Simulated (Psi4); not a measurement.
# C3HF3 (3,3,3-trifluoroprop-1-yne): B3LYP/6-31G(d) (spherical functions)

Aim: the vertical ionisation energy of C3HF3 (3,3,3-trifluoroprop-1-yne) at B3LYP/6-31G* (spherical functions), from 2 runs. 

Program for the calculation: Psi4 1.11.

### Step 1. The system as given

The species is C3HF3 (7 atoms), meant as a singlet with charge 0. As SMILES, `C#CC(F)(F)F`. The shape is that of a PBE0-D4/def2-TZVP optimisation.

Bond lengths: C1–C2 1.195 Å, C2–C3 1.461 Å, C3–F4 1.335 Å, C3–F5 1.335 Å, C3–F6 1.335 Å, C1–H7 1.066 Å. Angles: C1–C2–C3 180.0°, C2–C3–F4 111.2°, C2–C3–F5 111.2°, C2–C3–F6 111.2°, F4–C3–F5 107.7°, F4–C3–F6 107.7°, F5–C3–F6 107.7°, C2–C1–H7 180.0°.

### Step 2. A single-point energy at B3LYP/6-31G(d) (spherical functions)

File calc.dat:

```
memory 2.2 GB

molecule mol {
  0 1
  C      1.240120    -1.224310     0.056870
  C      0.389860    -0.384860     0.017830
  C     -0.649470     0.641190    -0.029790
  F     -1.829820     0.117340    -0.368360
  F     -0.353670     1.586810    -0.924540
  F     -0.794980     1.236310     1.156350
  H      1.997970    -1.972480     0.091640
  symmetry c1
  no_reorient
  no_com
}

set globals {
  basis 6-31G*
  puream true
  e_convergence 1e-09
  d_convergence 1e-08
  scf_type pk
  dft_radial_points 99
  dft_spherical_points 590
}

result, w = energy("b3lyp", return_wfn=True)
oeprop(w, "MAYER_INDICES", "MULLIKEN_CHARGES", "DIPOLE")
```

On the command line:

```bash
$ psi4 calc.dat calc.out -n 1
```

calc.out, shortened:

```text
[...]
  Running in c1 symmetry.
[...]
  Nuclear repulsion =  231.021486174478355
[...]
  Multiplicity = 1
[...]
  Nalpha       = 23
  Nbeta        = 23
[...]
    Number of basis functions: 86
[...]
   @RKS iter   1:  -414.17448021768746   -2.56473e-01   7.35671e-03 ADIIS/DIIS
[...]
   @RKS iter  10:  -414.35267704565001   -2.10321e-12   4.29610e-09 DIIS
[...]
    Orbital Energies [Eh]
    ---------------------
    Doubly Occupied:
       1A    -24.728510     2A    -24.728436     3A    -24.728436
       4A    -10.456597     5A    -10.220491     6A    -10.214121
       7A     -1.321281     8A     -1.228632     9A     -1.228631
      10A     -0.804433    11A     -0.722805    12A     -0.630373
      13A     -0.596449    14A     -0.596449    15A     -0.549641
      16A     -0.467146    17A     -0.467145    18A     -0.430849
      19A     -0.430848    20A     -0.417237    21A     -0.406297
      22A     -0.315777    23A     -0.315777
[...]
  @RKS Final Energy:  -414.35267704565001
   => Energetics <=
    Nuclear Repulsion Energy =            231.0214861744783548
    One-Electron Energy =               -1030.8616379662523741
    Two-Electron Energy =                 424.3253255566101529
    DFT Exchange-Correlation Energy =     -38.8378508104861666
    Empirical Dispersion Energy =           0.0000000000000000
    VV10 Nonlocal Energy =                  0.0000000000000000
    Total Energy =                       -414.3526770456500117
[...]
 Multipole Moments:
 ------------------------------------------------------------------------------------
     Multipole            Electronic (a.u.)      Nuclear  (a.u.)        Total (a.u.)
 ------------------------------------------------------------------------------------
 L = 1.  Multiply by 2.5417464519 to convert [e a0] to [Debye]
 Dipole X            :         36.3595128          -35.7634449            0.5960679
 Dipole Y            :        -35.8956806           35.3072272           -0.5884534
 Dipole Z            :          1.6673319           -1.6399988            0.0273331
 Magnitude           :                                                    0.8380462
[...]
  Mulliken Charges: (a.u.)
   Center  Symbol    Alpha    Beta     Spin     Total
       1     C     3.24455  3.24455  0.00000 -0.48909
       2     C     2.90284  2.90284  0.00000  0.19432
       3     C     2.54222  2.54222  0.00000  0.91556
       4     F     4.64014  4.64014  0.00000 -0.28028
       5     F     4.64014  4.64014  0.00000 -0.28028
       6     F     4.64014  4.64014  0.00000 -0.28027
       7     H     0.38998  0.38998  0.00000  0.22004
   Total alpha = 23.00000, Total beta = 23.00000, Total charge =  0.00000
  Mayer Bond Indices:
[...]
```

It took 7.8 s on 1 thread of AMD EPYC 9R45 (Zen 5), shared host; peak memory 1.1 GiB.

### Step 3. The doublet cation: energy and gradient at UB3LYP/6-31G(d) (spherical functions)

File calc.inp:

```
memory 2200 MB

molecule geom {
  1 2
  C      1.240120    -1.224310     0.056870
  C      0.389860    -0.384860     0.017830
  C     -0.649470     0.641190    -0.029790
  F     -1.829820     0.117340    -0.368360
  F     -0.353670     1.586810    -0.924540
  F     -0.794980     1.236310     1.156350
  H      1.997970    -1.972480     0.091640
  symmetry c1
  no_reorient
  no_com
}

set globals {
  reference            uks
  puream               true
  e_convergence        1e-09
  d_convergence        1e-08
  scf_type             pk
  dft_radial_points    99
  dft_spherical_points 590
  maxiter              100
}

gradient("b3lyp/6-31G*")
```

On the command line:

```bash
$ psi4 calc.inp calc.out -n 1
```

calc.out, shortened:

```text
[...]
  Running in c1 symmetry.
[...]
  Nuclear repulsion =  231.021486174478355
[...]
  Multiplicity = 2
[...]
  Nalpha       = 23
  Nbeta        = 22
[...]
    Number of basis functions: 86
[...]
   @UKS iter   1:  -413.64392903712081    2.74078e-01   6.75585e-03 ADIIS/DIIS
[...]
   @UKS iter  52:  -413.92380840294879   -7.95808e-13   2.38133e-09 DIIS
[...]
   @S^2 Observed:                7.516609100E-01
[...]
  @UKS Final Energy:  -413.92380840294879
   => Energetics <=
    Nuclear Repulsion Energy =            231.0214861744783548
    One-Electron Energy =               -1018.9917440515209819
    Two-Electron Energy =                 412.5732666101714017
    DFT Exchange-Correlation Energy =     -38.5268171360775398
    Empirical Dispersion Energy =           0.0000000000000000
    VV10 Nonlocal Energy =                  0.0000000000000000
    Total Energy =                       -413.9238084029487936
  UHF NO Occupations:
  HONO-2 :   21  A 1.9997831
  HONO-1 :   22  A 1.9996602
[...]
 Multipole Moments:
 ------------------------------------------------------------------------------------
     Multipole            Electronic (a.u.)      Nuclear  (a.u.)        Total (a.u.)
 ------------------------------------------------------------------------------------
 L = 1.  Multiply by 2.5417464519 to convert [e a0] to [Debye]
 Dipole X            :         37.2893583          -35.7634449            1.5259135
 Dipole Y            :        -36.7983475           35.3072272           -1.4911203
 Dipole Z            :          1.7519438           -1.6399988            0.1119450
 Magnitude           :                                                    2.1364418
[...]
  -Total Gradient:
     Atom            X                  Y                   Z
    ------   -----------------  -----------------  -----------------
       1       -0.070513040116     0.069542052074    -0.003439322944
       2        0.067171786850    -0.067709571155    -0.000734444788
       3        0.048305247807    -0.044629809108     0.010608058656
       4       -0.010641474416     0.011211854400    -0.000386521092
       5       -0.011210161317     0.010591247007    -0.000200398961
       6       -0.014183761251     0.012204154248    -0.005424505332
       7       -0.008928601205     0.008810831371    -0.000419791935
[...]
```

It took 51 s on 1 thread of AMD EPYC 9R45 (Zen 5), shared host; peak memory 1.1 GiB.

### Step 4. Summary of results

Level: B3LYP/6-31G* (spherical functions).

```
                                          quantity          value
                       singlet C3HF3: total energy  -414.35268 Eh
                      singlet C3HF3: dipole moment         2.13 D
                        singlet C3HF3: HOMO energy       -8.59 eV
                        singlet C3HF3: LUMO energy        0.14 eV
                      singlet C3HF3: HOMO–LUMO gap        8.73 eV
                      doublet cation: total energy  -413.92381 Eh
doublet cation: HOMO energy (highest over α and β)      -16.92 eV
 doublet cation: LUMO energy (lowest over α and β)      -14.67 eV
                              doublet cation: ⟨S²⟩          0.752
          doublet cation: largest force on an atom     5.096 eV/Å
vertical ionisation energy (to the doublet cation)      11.670 eV
```

In words: The vertical ionisation energy comes to 11.67 eV (1126 kJ/mol). −ε(HOMO) before ionisation, 8.59 eV, is 3.08 eV below this ionisation energy. With no_com the log's rotational constants are taken about the origin, not the centre of mass, so they aren't the molecule's.
